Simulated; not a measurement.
A run for the program: R-CCSD(T)/aug-cc-pV(D+d)Z on C2H6O (SMILES COC) with ghost functions. Files ending in .json are basis or fitting sets from the Basis Set Exchange.

Input:
```yaml
crystal:
  periodic: [false, false, false]
  atoms:
    - {symbol: C, position_ang: [-0.19620570, -1.21288763, 3.47893996]}
    - {symbol: O, position_ang: [0.75295559, -0.23132471, 3.12501355]}
    - {symbol: C, position_ang: [0.50805538, 1.00727162, 3.75393453]}
    - {symbol: H, position_ang: [-1.21044792, -0.91038043, 3.18885088]}
    - {symbol: H, position_ang: [-0.18418664, -1.40812431, 4.55936586]}
    - {symbol: H, position_ang: [0.06659434, -2.12633557, 2.94790333]}
    - {symbol: H, position_ang: [-0.47477765, 1.40868051, 3.47599188]}
    - {symbol: H, position_ang: [1.28019947, 1.69932853, 3.42181574]}
    - {symbol: H, position_ang: [0.55270828, 0.91524882, 4.84714893]}
basis:
  gaussian:
    orbitals: aug-cc-pV_D+d_Z.json
    ghost_atoms:
      - {symbol: Cl, position_ang: [-0.42479100, 0.48822500, 0.35487020]}
      - {symbol: H, position_ang: [-1.11214659, 0.83490298, -0.67175917]}
magnetization: {spin_polarized: false}
correlation: {method: ccsd_t, electrons: outside_noble_gas}
scf: {lower_state_search: off}
```

The log:

```
WARN dft: RAYON_NUM_THREADS=1 ignored (pool sized by the plan → 1); use --threads N
Functional definition: HF
these checks for a lower state are left out or cut short: stability, starts, cluster_reference, orbital_swaps, neighbouring_geometries, increment
integrals: 0.50 GiB planned
1465 factors; integrals over basis functions are off by at most 7.3e-4 eV
mean field: 0.40 GiB planned
mean field evaluation 1: about -4190.7679 eV, gradient 2.9e1 eV
mean field evaluation 2: about -4190.7685 eV, gradient 2.9e1 eV
mean field evaluation 4: about -4192.8815 eV, gradient 3.9e0 eV
mean field evaluation 8: about -4192.9193 eV, gradient 9.1e-5 eV
mean field -4192.91934763 eV, -154.0869439627 hartree, gradient 8.2e-7 eV, S^2 0.000000; 0 other end points of the search recorded, 0 dependent functions left out
3 core orbitals not correlated
reference -4192.91934763 eV, -154.0869439627 hartree; 10, 10 occupied and 151, 151 virtual orbitals, 1465 factors
second order -13.73063641 eV of doubles, -0.00000000 eV of singles
coupled cluster: 1.53 GiB planned
cycle   1  -14.29845142 eV  change   -5.7e-1 eV  update   8.2e-2
cycle   2  -14.66313258 eV  change   -3.6e-1 eV  update   2.4e-2
cycle   3  -14.75240701 eV  change   -8.9e-2 eV  update   1.2e-2
cycle   4  -14.75095071 eV  change    1.5e-3 eV  update   2.4e-3
cycle   5  -14.75063661 eV  change    3.1e-4 eV  update   1.1e-3
cycle   6  -14.75104691 eV  change   -4.1e-4 eV  update   3.2e-4
cycle   7  -14.75098479 eV  change    6.2e-5 eV  update   1.2e-4
cycle   8  -14.75094493 eV  change    4.0e-5 eV  update   3.9e-5
cycle   9  -14.75094537 eV  change   -4.4e-7 eV  update   1.4e-5
perturbative correction -0.43992504 eV, -0.0161669471 hartree
Total energy: -4208.11021804 eV, -154.6451981534 hartree
Checks for a lower state left out: stability, starts, cluster_reference, orbital_swaps, neighbouring_geometries, increment
```

Self-consistency was reached.

Cost: very roughly 40 core-seconds.
